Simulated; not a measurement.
## Relative stability

The two ends of one reaction step of C2H6FO (charge -1), singlet (PBE0-D4/def2-TZVPD).

A:

F1  (2.080, 1.154, 0.527)
C2  (-0.559, 0.727, -0.774)
O3  (-0.540, -0.679, -0.628)
C4  (0.076, -1.041, 0.592)
H5  (-1.354, 1.171, -0.147)
H6  (0.417, 1.156, -0.477)
H7  (-0.793, 0.941, -1.822)
H8  (0.301, -2.111, 0.537)
H9  (-0.617, -0.879, 1.439)
H10  (0.990, -0.438, 0.753)
(Å)

B:

F1  (0.417, 2.894, -0.323)
C2  (0.142, 1.514, -0.529)
O3  (-0.331, -1.089, -0.733)
C4  (-0.161, -1.581, 0.494)
H5  (-0.682, 1.219, 0.114)
H6  (1.028, 0.937, -0.282)
H7  (-0.123, 1.370, -1.573)
H8  (-1.068, -2.078, 0.951)
H9  (0.133, -0.818, 1.285)
H10  (0.644, -2.369, 0.595)
(Å)

Basis: def2-TZVPPD; cores frozen in the correlated methods. B3LYP uses VWN-RPA correlation.

(1) Which structure is lower at CCSD(T), and by how much? (An estimate is asked for; the value comes from the calculation.)

T1 diagnostic: at most 0.015.

Results:

(1) By the calculation: A, by 85.2 kJ/mol (electronic energy, against the other). By their contacts, A is a complex of C₂H₆O ([CH3][O][CH3]) + F, total charge -1 and B is a complex of CH₃F ([CH3][F]) + CH₃O ([CH3][O]), total charge -1.

All methods give the same order:

```json
{"method": "SPW92", "E(B) − E(A) (kJ/mol)": "88.5"}
{"method": "PBE-D4", "E(B) − E(A) (kJ/mol)": "79.1"}
{"method": "BLYP-D4", "E(B) − E(A) (kJ/mol)": "77.9"}
{"method": "r2SCAN-D4", "E(B) − E(A) (kJ/mol)": "76.0"}
{"method": "B97M-V", "E(B) − E(A) (kJ/mol)": "71.4"}
{"method": "PBE0-D4", "E(B) − E(A) (kJ/mol)": "82.4"}
{"method": "B3LYP-D4", "E(B) − E(A) (kJ/mol)": "81.4"}
{"method": "r2SCAN0-D4", "E(B) − E(A) (kJ/mol)": "79.8"}
{"method": "BHLYP-D4", "E(B) − E(A) (kJ/mol)": "84.1"}
{"method": "CAM-B3LYP-D4", "E(B) − E(A) (kJ/mol)": "88.9"}
{"method": "wB97X-V", "E(B) − E(A) (kJ/mol)": "87.6"}
{"method": "wB97M-V", "E(B) − E(A) (kJ/mol)": "84.3"}
{"method": "B2PLYP", "E(B) − E(A) (kJ/mol)": "83.3"}
{"method": "PBE-QIDH", "E(B) − E(A) (kJ/mol)": "86.2"}
{"method": "RPA on PBE", "E(B) − E(A) (kJ/mol)": "83.9"}
{"method": "HF", "E(B) − E(A) (kJ/mol)": "74.0"}
{"method": "MP2", "E(B) − E(A) (kJ/mol)": "89.7"}
{"method": "CCSD", "E(B) − E(A) (kJ/mol)": "84.8"}
{"method": "CCSD(T)", "E(B) − E(A) (kJ/mol)": "85.2"}
```

Labels in which every atom is bracketed show which atoms are joined, not bond orders.

For scale, one of the runs: CCSD(T)/def2-TZVPPD, 256 basis functions, launched by `dft run in.yaml --threads 4 --pin off --events-out ev --progress --plain --max-ram 9574MiB`. Hardware: 4 CPU threads of a Oxide Virtual Turin-like, shared host. Wall time 2.1 min; peak host memory 6.2 GiB.
